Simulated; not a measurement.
Input (CCSD(T)/aug-cc-pV(D+d)Z):
A basis named .json is the Basis Set Exchange file of that set.

Input:
```yaml
crystal:
  periodic: [false, false, false]
  atoms:
    - {symbol: C, position_ang: [-0.11297246, -0.82618696, -0.93497238]}
    - {symbol: S, position_ang: [-0.00494597, -0.01071399, 0.86956393]}
    - {symbol: C, position_ang: [-0.02158301, 0.64831402, -0.84621075]}
    - {symbol: H, position_ang: [0.92219812, -1.19358984, -1.06328472]}
    - {symbol: H, position_ang: [0.88672315, 1.20370038, -1.10909744]}
    - {symbol: H, position_ang: [-0.92245285, 1.22855104, -1.05354184]}
basis:
  gaussian:
    orbitals: aug-cc-pV_D+d_Z.json
total_charge: -1
magnetization: {spin_polarized: false}
correlation: {method: ccsd_t, electrons: outside_noble_gas}
output: {forces: true}
```

Output:

```
Functional definition: HF
integrals: 0.15 GiB planned
1040 factors; integrals over basis functions are off by at most 8.4e-4 eV
mean field: 0.31 GiB planned
mean field evaluation 1: about -12922.2604 eV, gradient 1.9e1 eV
mean field evaluation 2: about -12922.2606 eV, gradient 1.9e1 eV
mean field evaluation 4: about -12923.5891 eV, gradient 2.8e0 eV
mean field evaluation 8: about -12923.6348 eV, gradient 1.3e-1 eV
mean field evaluation 16: about -12923.6292 eV, gradient 7.0e-1 eV
mean field -12923.63510788 eV, -474.9348302601 hartree, gradient 1.4e-6 eV, S^2 0.000000; 0 other end points of the search recorded, 0 dependent functions left out
7 core orbitals not correlated
reference -12923.63510788 eV, -474.9348302601 hartree; 9, 9 occupied and 89, 89 virtual orbitals, 1040 factors
densities: 0.63 GiB planned
second order -12.09392116 eV of doubles, -0.00000000 eV of singles
coupled cluster: 0.42 GiB planned
cycle   1  -12.45984576 eV  change   -3.7e-1 eV  update   9.8e-2
cycle   2  -12.83378945 eV  change   -3.7e-1 eV  update   3.0e-2
cycle   3  -12.92500114 eV  change   -9.1e-2 eV  update   1.7e-2
cycle   4  -12.92073637 eV  change    4.3e-3 eV  update   5.6e-3
cycle   5  -12.91904131 eV  change    1.7e-3 eV  update   3.4e-3
cycle   6  -12.91944740 eV  change   -4.1e-4 eV  update   1.5e-3
cycle   7  -12.91930191 eV  change    1.5e-4 eV  update   8.1e-4
cycle   8  -12.91926221 eV  change    4.0e-5 eV  update   4.1e-4
cycle   9  -12.91937638 eV  change   -1.1e-4 eV  update   2.1e-4
cycle  10  -12.91935616 eV  change    2.0e-5 eV  update   9.1e-5
cycle  11  -12.91933311 eV  change    2.3e-5 eV  update   3.2e-5
cycle  12  -12.91934943 eV  change   -1.6e-5 eV  update   1.3e-5
cycle  13  -12.91935667 eV  change   -7.2e-6 eV  update   5.8e-6
cycle  14  -12.91936243 eV  change   -5.8e-6 eV  update   2.7e-6
perturbative correction -0.59603692 eV, -0.0219039528 hartree
the calculation of the forces begins
Total energy: -12937.15050723 eV, -475.4315120253 hartree
Atom 0 at    -0.112972    -0.826187    -0.934972 Å, force    -0.479902    -0.610747    -0.090653 eV/Å
Atom 1 at    -0.004946    -0.010714     0.869564 Å, force     0.011994    -0.069517     0.378927 eV/Å
Atom 2 at    -0.021583     0.648314    -0.846211 Å, force     0.004560     0.508944    -0.090673 eV/Å
Atom 3 at     0.922198    -1.193590    -1.063285 Å, force     0.452996    -0.179897    -0.049825 eV/Å
Atom 4 at     0.886723     1.203700    -1.109097 Å, force     0.378525     0.162207    -0.087898 eV/Å
Atom 5 at    -0.922453     1.228551    -1.053542 Å, force    -0.368173     0.189010    -0.059878 eV/Å
Dipole moment:     0.301302     0.569283     0.032745 e Å
```

It need not be the lowest isomer of its formula. Whether it binds its extra electron was not tested at this geometry.
